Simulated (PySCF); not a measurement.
Computed with B3LYP-D3(BJ)/def2-TZVP run with PySCF. All species are isolated molecules in the gas phase. 

Reference species (SMILES): `[CH]1C[CH]C1` (neutral, multiplicity 3).

```json
{
  "highest_occupied_spin_orbital": "-5.19 eV",
  "dipole_moment": "0.00 D"
}
```

After one change: the highest occupied spin orbital falls to -5.57 eV; the dipole moment rises by 0.78 D.

### Question
Which change was made? The new species, also computed as a neutral triplet (multiplicity 3), is one of these.
(A) `C1=C[SiH]=C1`
(B) `[CH2]C([CH2])=N`
(C) `C1=CC=C1`
(D) `[CH2]O[CH2]`

### Answer
A, `C1=C[SiH]=C1` (silacyclobutadiene, in its triplet state)
